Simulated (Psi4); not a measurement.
# BNH2Cl (SMILES N[B]Cl): UB3LYP/def2-SVP (density fitting with def2-universal-jkfit, sweep point 3)

Aim: the vertical doublet–quartet gap of BNH2Cl at UB3LYP/def2-SVP (density fitting with def2-universal-jkfit, sweep point 3), from 2 runs. 

The calculation is run with Psi4 1.11.

2 further runs of the same task are left out: 2 set aside as unsound or not needed.

### 1 The structure to begin with

The species is BNH2Cl (5 atoms), meant as a doublet with charge 0. As SMILES, `N[B]Cl`. The coordinates come from a PBE0-D4/def2-TZVP relaxation. This is one conformer, not always the lowest.

Bond lengths: N1–B2 1.376 Å, B2–Cl3 1.746 Å, N1–H4 1.005 Å, N1–H5 1.010 Å. Angles: N1–B2–Cl3 124.3°, B2–N1–H4 122.3°, B2–N1–H5 123.4°, H4–N1–H5 114.3°.

### 2 The energy at UB3LYP/def2-SVP (density fitting with def2-universal-jkfit, sweep point 3)

calc.inp reads:

```
memory 1.6 GB

molecule {
  0 2
  N     -0.63116853     0.77875614    -0.48509270
  B     -0.18594905    -1.02914485     1.33112308
  Cl     2.53828013    -2.88410001     1.48267912
  H     -2.22364073     1.81394811    -0.51608420
  H      0.59677551     1.18126780    -1.89085996
  units bohr
  symmetry c1
}

set globals {
  basis def2-SVP
  reference uks
  puream true
  scf_type df
  dft_radial_points 99
  dft_spherical_points 590
  df_basis_scf def2-universal-jkfit
  maxiter 150
}

energy_value = energy('b3lyp')
```

Started as:

```bash
$ psi4 -i calc.inp -o calc.out -n 1
```

calc.out, shortened:

```text
[...]
  Running in c1 symmetry.
[...]
  Nuclear repulsion =   77.618076106379149
[...]
  Multiplicity = 2
[...]
  Nalpha       = 16
  Nbeta        = 15
[...]
    Number of basis functions: 56
[...]
   @DF-UKS iter   1:  -540.58756989047629   -7.70017e-02   1.31203e-02 DIIS/ADIIS
[...]
   @DF-UKS iter   9:  -540.83074691585909   -3.55126e-08   6.94794e-07 DIIS
[...]
   @S^2 Observed:                7.523861522E-01
[...]
    Orbital Energies [Eh]
    ---------------------
    Alpha Occupied:
       1A   -101.494252     2A    -14.344667     3A     -9.449657
       4A     -7.216113     5A     -7.210171     6A     -7.209871
       7A     -6.807069     8A     -0.882120     9A     -0.823451
      10A     -0.533564    11A     -0.529359    12A     -0.426883
      13A     -0.355166    14A     -0.333099    15A     -0.296227
      16A     -0.195421
    Alpha Virtual:
      17A      0.010838    18A      0.050731    19A      0.094997
      20A      0.147060    21A      0.193320    22A      0.220368
      23A      0.301174    24A      0.301339    25A      0.464982
[...]
  @DF-UKS Final Energy:  -540.83074691585909
   => Energetics <=
    Nuclear Repulsion Energy =             77.6180761063791493
    One-Electron Energy =                -897.9478311877267060
    Two-Electron Energy =                 311.7464064861608790
    DFT Exchange-Correlation Energy =     -32.2473983206724100
    Empirical Dispersion Energy =           0.0000000000000000
    VV10 Nonlocal Energy =                  0.0000000000000000
    Total Energy =                       -540.8307469158590948
[...]
 Multipole Moments:
 ------------------------------------------------------------------------------------
     Multipole            Electronic (a.u.)      Nuclear  (a.u.)        Total (a.u.)
 ------------------------------------------------------------------------------------
 L = 1.  Multiply by 2.5417464519 to convert [e a0] to [Debye]
 Dipole X            :          1.7046677           -1.9437844           -0.2391167
 Dipole Y            :         -2.6443811            3.4036577            0.7592766
 Dipole Z            :          1.8613011           -2.5847534           -0.7234523
 Magnitude           :                                                    1.0756677
[...]
```

Wall time 5.7 s (1 thread of AMD EPYC 9R45 (Zen 5), shared host); peak memory 0.61 GiB.

### 3 The quartet at the same level

input.dat reads:

```
memory 1600 mb

molecule geom {
  0 4
  N     -0.63116853     0.77875614    -0.48509270
  B     -0.18594905    -1.02914485     1.33112308
  Cl     2.53828013    -2.88410001     1.48267912
  H     -2.22364073     1.81394811    -0.51608420
  H      0.59677551     1.18126780    -1.89085996
  units au
  symmetry c1
}

set basis def2-SVP
set reference uks
set puream true
set scf_type df
set dft_radial_points 99
set dft_spherical_points 590
set df_basis_scf def2-universal-jkfit
set maxiter 150

result, w = energy('b3lyp', return_wfn=True)
print_variables()
```

Started as:

```bash
$ psi4 input.dat output.dat -n 1
```

output.dat, shortened:

```text
[...]
  Running in c1 symmetry.
[...]
  Nuclear repulsion =   77.618076106379149
[...]
  Multiplicity = 4
[...]
  Nalpha       = 17
  Nbeta        = 14
[...]
    Number of basis functions: 56
[...]
   @DF-UKS iter   1:  -540.17353833464199    3.37030e-01   1.53281e-02 ADIIS/DIIS
[...]
   @DF-UKS iter  11:  -540.59797179830230   -4.80577e-09   1.06925e-07 DIIS
[...]
   @S^2 Observed:                3.754876069E+00
[...]
    Orbital Energies [Eh]
    ---------------------
    Alpha Occupied:
       1A   -101.510548     2A    -14.431229     3A     -9.463997
       4A     -7.230116     5A     -7.228184     6A     -7.223124
       7A     -6.738693     8A     -0.959016     9A     -0.834661
      10A     -0.592543    11A     -0.578878    12A     -0.430865
      13A     -0.427482    14A     -0.350270    15A     -0.337850
      16A     -0.171017    17A     -0.068449
    Alpha Virtual:
      18A      0.017844    19A      0.065427    20A      0.139030
      21A      0.192621    22A      0.232766    23A      0.299184
      24A      0.322570    25A      0.456162    26A      0.493930
[...]
  @DF-UKS Final Energy:  -540.59797179830230
   => Energetics <=
    Nuclear Repulsion Energy =             77.6180761063791493
    One-Electron Energy =                -897.2018672778648352
    Two-Electron Energy =                 311.2215265630587737
    DFT Exchange-Correlation Energy =     -32.2357071898753702
    Empirical Dispersion Energy =           0.0000000000000000
    VV10 Nonlocal Energy =                  0.0000000000000000
    Total Energy =                       -540.5979717983022965
[...]
 Multipole Moments:
 ------------------------------------------------------------------------------------
     Multipole            Electronic (a.u.)      Nuclear  (a.u.)        Total (a.u.)
 ------------------------------------------------------------------------------------
 L = 1.  Multiply by 2.5417464519 to convert [e a0] to [Debye]
 Dipole X            :          1.8789782           -1.9437844           -0.0648062
 Dipole Y            :         -2.1954922            3.4036577            1.2081655
 Dipole Z            :          1.1950921           -2.5847534           -1.3896613
 Magnitude           :                                                    1.8425586
[...]
```

Run time: 6.6 s. Hardware: 1 thread of AMD EPYC 9R45 (Zen 5), shared host; peak memory 0.61 GiB.

### 4 Outcome

At UB3LYP/def2-SVP (density fitting with def2-universal-jkfit, sweep point 3):

| quantity | value |
| --- | --- |
| doublet: total energy | -540.83075 Eh |
| doublet: dipole moment | 2.73 D |
| doublet: HOMO energy (highest over α and β) | -5.32 eV |
| doublet: LUMO energy (lowest over α and β) | -1.44 eV |
| doublet: ⟨S²⟩ | 0.752 |
| quartet: total energy | -540.59797 Eh |
| quartet: dipole moment | 4.68 D |
| quartet: HOMO energy (highest over α and β) | -1.86 eV |
| quartet: ⟨S²⟩ | 3.755 |
| vertical energy of the quartet above the doublet | 6.334 eV |

What this shows: At this shape the quartet lies 6.33 eV (146 kcal/mol) above the doublet.
